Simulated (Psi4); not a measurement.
# UB3LYP/6-31G(d) (Cartesian functions) run of NH (SMILES [NH]), part 2 of 2

Psi4 1.11.

## Step 3: The doublet anion: energy and forces at UB3LYP/6-31G(d) (Cartesian functions)

The input, calc.py:

```python
import psi4

psi4.set_memory(1600000000)
psi4.set_num_threads(1)
psi4.core.set_output_file('psi4.out', False)

m = psi4.geometry("""
-1 2
N
H 1 1.03621
symmetry c1
no_reorient
no_com
""")

psi4.set_options({
    'basis': '6-31G*',
    'reference': 'uks',
    'puream': False,
    'e_convergence': 1e-09,
    'd_convergence': 1e-08,
    'scf_type': 'pk',
    'dft_radial_points': 99,
    'dft_spherical_points': 590,
    'maxiter': 100,
})

result = psi4.gradient('b3lyp')
print('gradient / Eh bohr^-1')
print(result.np.round(6))
```

Launch:

```sh
$ python calc.py
```

psi4.out:

```text
gradient() will perform analytic gradient computation.

   => Loading Basis Set <=

    Name: 6-31G*
    Role: ORBITAL
    Keyword: BASIS

         ---------------------------------------------------------
                                   SCF
                              UKS Reference
                        1 Threads,   1525 MiB Core
         ---------------------------------------------------------

  ==> Geometry <==

    Molecular point group: c1
    Full point group: C_inf_v

    Geometry (in Angstrom), charge = -1, multiplicity = 2:

       Center              X                  Y                   Z               Mass
    ------------   -----------------  -----------------  -----------------  -----------------
         N            0.000000000000     0.000000000000    -0.069570674887    14.003074004430
         H            0.000000000000     0.000000000000     0.966639325113     1.007825032230

  Running in c1 symmetry.

  Rotational constants: A = ************  B =     16.69933  C =     16.69933 [cm^-1]
  Rotational constants: A = ************  B = 500633.39932  C = 500633.39932 [MHz]
  Nuclear repulsion =    3.574797072687968

  Charge       = -1
  Multiplicity = 2
  Electrons    = 9
  Nalpha       = 5
  Nbeta        = 4

  ==> Algorithm <==

  SCF Algorithm Type is PK.
  DIIS enabled.
  MOM disabled.
  Fractional occupation disabled.
  Guess Type is SAD.
  Energy threshold   = 1.00e-09
  Density threshold  = 1.00e-08
  Integral threshold = 1.00e-12

  ==> Primary Basis <==

  Basis Set: 6-31G*
    Blend: 6-31G*
    Number of shells: 8
    Number of basis functions: 17
    Number of Cartesian functions: 17
    Spherical Harmonics?: false
    Max angular momentum: 2

  ==> DFT Potential <==

   => LibXC <=

    Version 7.1.2

   => Composite Functional: B3LYP <=

    B3LYP Hyb-GGA Exchange-Correlation Functional

    Deriv               =              1
    GGA                 =           TRUE
    Meta                =          FALSE

    Exchange Hybrid     =           TRUE
    MP2 Hybrid          =          FALSE

   => Exchange Functionals <=

    0.0800   Slater exchange
    0.7200         Becke 88

   => Exact (HF) Exchange <=

    0.2000               HF

   => Correlation Functionals <=

    0.1900   Vosko, Wilk & Nusair (VWN5_RPA)
    0.8100   Lee, Yang & Parr

   => LibXC Density Thresholds  <==

    XC_HYB_GGA_XC_B3LYP:  1.00E-15

   => Molecular Quadrature <=

    Radial Scheme          =       TREUTLER
    Pruning Scheme         =           NONE
    Nuclear Scheme         =       TREUTLER

    Blocking Scheme        =         OCTREE
    BS radius alpha        =              1
    Pruning alpha          =              1
    Radial Points          =             99
    Spherical Points       =            590
    Total Points           =         111923
    Total Blocks           =            899
    Max Points             =            256
    Max Functions          =             17
    Weights Tolerance      =       1.00E-15

  ==> Integral Setup <==

  Using in-core PK algorithm.
   Calculation information:
      Number of atoms:                   2
      Number of AO shells:               8
      Number of primitives:             19
      Number of atomic orbitals:        17
      Number of basis functions:        17

      Integral cutoff                 1.00e-12
      Number of threads:                 1

  Performing in-core PK
  Using 23562 doubles for integral storage.
  We computed 666 shell quartets total.
  Whereas there are 666 unique shell quartets.

  ==> DiskJK: Disk-Based J/K Matrices <==

    J tasked:                  Yes
    K tasked:                  Yes
    wK tasked:                  No
    Memory [MiB]:             1088
    Schwarz Cutoff:          1E-12

  Cached 100.0% of DFT collocation blocks in 0.054 [GiB].

  Minimum eigenvalue in the overlap matrix is 4.2030171139E-02.
  Reciprocal condition number of the overlap matrix is 1.0377094368E-02.
    Using symmetric orthogonalization.

  ==> Pre-Iterations <==

  SCF Guess: Superposition of Atomic Densities via on-the-fly atomic UHF (no occupation information).

   -------------------------
    Irrep   Nso     Nmo
   -------------------------
     A         17      17
   -------------------------
    Total      17      17
   -------------------------

  ==> Iterations <==

                        Total Energy        Delta E     RMS |[F,P]|

   @UKS iter SAD:   -54.72966285696345   -5.47297e+01   0.00000e+00
   @UKS iter   1:   -54.95531666125474   -2.25654e-01   3.93613e-02 DIIS/ADIIS
   @UKS iter   2:   -54.86216556927677    9.31511e-02   4.58959e-02 DIIS/ADIIS
   @UKS iter   3:   -55.17526779292425   -3.13102e-01   1.74809e-03 DIIS/ADIIS
   @UKS iter   4:   -55.17563462531606   -3.66832e-04   3.29488e-04 DIIS/ADIIS
   @UKS iter   5:   -55.17565203449753   -1.74092e-05   6.66204e-05 DIIS
   @UKS iter   6:   -55.17565305510680   -1.02061e-06   1.71155e-05 DIIS
   @UKS iter   7:   -55.17565317179455   -1.16688e-07   3.10138e-06 DIIS
   @UKS iter   8:   -55.17565317768134   -5.88679e-09   5.56948e-07 DIIS
   @UKS iter   9:   -55.17565317787893   -1.97588e-10   1.00340e-07 DIIS
   @UKS iter  10:   -55.17565317788360   -4.67537e-12   1.30603e-08 DIIS
   @UKS iter  11:   -55.17565317788360    0.00000e+00   1.03942e-09 DIIS
  Energy and wave function converged.

  ==> Post-Iterations <==

   Electrons on quadrature grid:
      Nalpha   =    5.0000000008 ; deviation = 8.221e-10
      Nbeta    =    4.0000000008 ; deviation = 7.640e-10
      Ntotal   =    9.0000000016 ; deviation = 1.586e-09

   @Spin Contamination Metric:   1.970645769E-03
   @S^2 Expected:                7.500000000E-01
   @S^2 Observed:                7.519706458E-01
   @S   Expected:                5.000000000E-01
   @S   Observed:                5.000000000E-01

    Orbital Energies [Eh]
    ---------------------

    Alpha Occupied:

       1A    -13.919866     2A     -0.380221     3A      0.022047
       4A      0.107126     5A      0.165832

    Alpha Virtual:

       6A      0.414139     7A      1.026799     8A      1.065542
       9A      1.070531    10A      1.115844    11A      1.286236
      12A      2.082208    13A      2.128965    14A      2.134410
      15A      2.134674    16A      2.655212    17A      3.790002

    Beta Occupied:

       1A    -13.903697     2A     -0.329157     3A      0.043775
       4A      0.185584

    Beta Virtual:

       5A      0.301883     6A      0.422606     7A      1.082872
       8A      1.084730     9A      1.116734    10A      1.127527
      11A      1.309962    12A      2.139013    13A      2.149791
      14A      2.198934    15A      2.207508    16A      2.680336
      17A      3.828823

    Final Occupation by Irrep:
              A
    DOCC [     4 ]
    SOCC [     1 ]
    NA   [     5 ]
    NB   [     4 ]

  @UKS Final Energy:   -55.17565317788360

   => Energetics <=

    Nuclear Repulsion Energy =              3.5747970726879683
    One-Electron Energy =                 -85.1309936717539699
    Two-Electron Energy =                  32.4410402643443945
    DFT Exchange-Correlation Energy =      -6.0604968431620030
    Empirical Dispersion Energy =           0.0000000000000000
    VV10 Nonlocal Energy =                  0.0000000000000000
    Total Energy =                        -55.1756531778836035

  UHF NO Occupations:
  HONO-2 :    3  A 1.9997929
  HONO-1 :    4  A 1.9992874
  HONO-0 :    5  A 1.0000000
  LUNO+0 :    6  A 0.0007126
  LUNO+1 :    7  A 0.0002071
  LUNO+2 :    8  A 0.0000657
  LUNO+3 :    9  A 0.0000002

Computation Completed

Properties will be evaluated at   0.000000,   0.000000,   0.000000 [a0]

Properties computed using the SCF density matrix

 Multipole Moments:

 ------------------------------------------------------------------------------------
     Multipole            Electronic (a.u.)      Nuclear  (a.u.)        Total (a.u.)
 ------------------------------------------------------------------------------------

 L = 1.  Multiply by 2.5417464519 to convert [e a0] to [Debye]
 Dipole X            :         -0.0000000            0.0000000           -0.0000000
 Dipole Y            :         -0.0000000            0.0000000           -0.0000000
 Dipole Z            :         -0.5379279            0.9063969            0.3684690
 Magnitude           :                                                    0.3684690

 ------------------------------------------------------------------------------------

	total time  =          4 seconds =       0.07 minutes

         ------------------------------------------------------------
                                   SCF GRAD
         ------------------------------------------------------------

  ==> Geometry <==

    Molecular point group: c1
    Full point group: C_inf_v

    Geometry (in Angstrom), charge = -1, multiplicity = 2:

       Center              X                  Y                   Z               Mass
    ------------   -----------------  -----------------  -----------------  -----------------
         N            0.000000000000     0.000000000000    -0.069570674887    14.003074004430
         H            0.000000000000     0.000000000000     0.966639325113     1.007825032230

  Nuclear repulsion =    3.574797072687968

  ==> Basis Set <==

  Basis Set: 6-31G*
    Blend: 6-31G*
    Number of shells: 8
    Number of basis functions: 17
    Number of Cartesian functions: 17
    Spherical Harmonics?: false
    Max angular momentum: 2

  ==> DirectJKGrad: Integral-Direct SCF Gradients <==

    Gradient:                    1
    J tasked:                  Yes
    K tasked:                  Yes
    wK tasked:                  No
    Integrals threads:           1
    Schwarz Cutoff:          1E-12

  ==> DFT Potential <==

   => LibXC <=

    Version 7.1.2

   => Composite Functional: B3LYP <=

    B3LYP Hyb-GGA Exchange-Correlation Functional

    Deriv               =              1
    GGA                 =           TRUE
    Meta                =          FALSE

    Exchange Hybrid     =           TRUE
    MP2 Hybrid          =          FALSE

   => Exchange Functionals <=

    0.0800   Slater exchange
    0.7200         Becke 88

   => Exact (HF) Exchange <=

    0.2000               HF

   => Correlation Functionals <=

    0.1900   Vosko, Wilk & Nusair (VWN5_RPA)
    0.8100   Lee, Yang & Parr

   => LibXC Density Thresholds  <==

    XC_HYB_GGA_XC_B3LYP:  1.00E-15

   => Molecular Quadrature <=

    Radial Scheme          =       TREUTLER
    Pruning Scheme         =           NONE
    Nuclear Scheme         =       TREUTLER

    Blocking Scheme        =         OCTREE
    BS radius alpha        =              1
    Pruning alpha          =              1
    Radial Points          =             99
    Spherical Points       =            590
    Total Points           =         111923
    Total Blocks           =            899
    Max Points             =            256
    Max Functions          =             17
    Weights Tolerance      =       1.00E-15

  -Total Gradient:
     Atom            X                  Y                   Z
    ------   -----------------  -----------------  -----------------
       1       -0.000000000000     0.000000000000     0.021062855821
       2       -0.000000000000    -0.000000000000    -0.021062885995

	total time  =          1 seconds =       0.02 minutes
```

The script printed:

```text
gradient / Eh bohr^-1
[[-0.        0.        0.021063]
 [-0.       -0.       -0.021063]]
```

Run time: 6.6 s. Hardware: 1 thread of Intel Xeon Platinum 8259CL at 2.50GHz (Skylake/Cascade Lake), shared host; peak memory 0.27 GiB.

## Step 4: Results

This closing draws on all 2 parts.

At UB3LYP/6-31G* (Cartesian functions):

| quantity | value |
| --- | --- |
| triplet NH: total energy | -55.21935 Eh |
| triplet NH: dipole moment | 1.60 D |
| triplet NH: HOMO energy (highest over α and β) | -8.98 eV |
| triplet NH: LUMO energy (lowest over α and β) | -2.59 eV |
| triplet NH: ⟨S²⟩ | 2.005 |
| doublet anion: total energy | -55.17565 Eh |
| doublet anion: HOMO energy (highest over α and β) | 5.05 eV |
| doublet anion: LUMO energy (lowest over α and β) | 8.21 eV |
| doublet anion: ⟨S²⟩ | 0.752 |
| doublet anion: largest force on an atom | 1.083 eV/Å |
| vertical electron affinity (to the doublet anion) | -1.189 eV |

**Reading.** The anion lies 1.19 eV (27 kcal/mol) above the neutral: the electron isn't bound at this level, and such a value depends on the basis. Without diffuse functions anions come out too high. The HOMO (doublet anion) lies at positive energy, 5.05 eV, from the functional's self-interaction, a short basis or an electron that isn't bound; only total energies against the neutral tell.
